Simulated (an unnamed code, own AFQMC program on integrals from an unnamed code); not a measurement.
CH₉N₃Sn, singlet in def2-SVP, levels against AFQMC with the constraint released

```json
{"atom": "C", "x (Å)": "-1.5628", "y (Å)": "1.2293", "z (Å)": "-0.0241"}
{"atom": "Sn", "x (Å)": "0.1444", "y (Å)": "-0.0699", "z (Å)": "0.0317"}
{"atom": "N", "x (Å)": "1.7098", "y (Å)": "0.3726", "z (Å)": "1.2554"}
{"atom": "N", "x (Å)": "-0.4786", "y (Å)": "-1.8679", "z (Å)": "0.7840"}
{"atom": "N", "x (Å)": "1.0281", "y (Å)": "-0.0128", "z (Å)": "-1.8116"}
{"atom": "H", "x (Å)": "-2.0671", "y (Å)": "1.1554", "z (Å)": "-0.9986"}
{"atom": "H", "x (Å)": "-2.2683", "y (Å)": "0.9478", "z (Å)": "0.7703"}
{"atom": "H", "x (Å)": "-1.2434", "y (Å)": "2.2698", "z (Å)": "0.1289"}
{"atom": "H", "x (Å)": "1.4622", "y (Å)": "0.3553", "z (Å)": "2.2426"}
{"atom": "H", "x (Å)": "2.1354", "y (Å)": "1.2755", "z (Å)": "1.0560"}
{"atom": "H", "x (Å)": "0.2320", "y (Å)": "-2.5956", "z (Å)": "0.7292"}
{"atom": "H", "x (Å)": "-1.3215", "y (Å)": "-2.2309", "z (Å)": "0.3430"}
{"atom": "H", "x (Å)": "0.3946", "y (Å)": "-0.2130", "z (Å)": "-2.5830"}
{"atom": "H", "x (Å)": "1.8223", "y (Å)": "-0.6448", "z (Å)": "-1.8949"}
```

Basis def2-SVP with its core potentials. Only valence electrons are correlated. AFQMC by an in-house program on the Cholesky factors that the unnamed code writes for its CCSD(T) run. ph-AFQMC/CISD is guided by a CISD state made of CCSD amplitudes; releasing the constraint for a short imaginary time cuts its bias at the price of noise, slowly where states lie close. Error bars are statistical, one sigma. No spin–orbit coupling.

Determinant: RHF, the one that the program's search chose, which needn't be the lowest solution. The geometry is a PBE0/def2-SVP stationary point of this or a neighbouring charge and spin state.

No full CI on the walks' own integrals is used here. The released AFQMC energy serves as the reference, which it does only where one determinant dominates, the energy is flat over the last release times and near the phaseless one (40 meV or 2 meV an electron, half that with transition metals). On small molecules, where full CI could be run and the noise was under 10 meV, such values lay within 10 meV of it in 19 cases of 20, a flattering rate, since the rule was set on those same cases; what remains of the bias isn't in the error bar.

Cautions: no spin-orbit coupling; inner d shell frozen; the released value is read at 0.63 1/Eh with a noise of 19 meV, more than in the cases checked, later times being too noisy (meV from the phaseless value at times in 1/Eh: -2 ± 15 at 0.21, -1 ± 19 at 0.42, 10 ± 19 at 0.63, -20 ± 23 at 0.90).

```
T1 diagnostic                               : 0.0113
weight of the determinant in the CISD state : 0.765
size of the correlated space                : 32 electrons in 114 orbitals
```

Reference: AFQMC with the constraint released, correlation energy -22.730 ± 0.019 eV.

```csv
level,E − E(reference) (mEh),share of correlation (%)
HF,835.33 ± 0.68,0.00
MP2,76.07 ± 0.68,90.89
CCSD,24.74 ± 0.68,97.04
CCSD(T),2.44 ± 0.68,99.71
ph-AFQMC/CISD,-0.38 ± 0.77,100.05
```

Released energies are given only where the last usable release times agree within the noise; a slower fall can still hide under it.

Wall-clock times with 14 atoms in the input: CCSD(T)/def2-SVP in the unnamed code, 17 s on one NVIDIA H100 GPU, with one thread of AMD EPYC 7R13 (Zen 3). The times give a sense of scale. The hosts and some GPUs were shared, and the unnamed code was a development build.
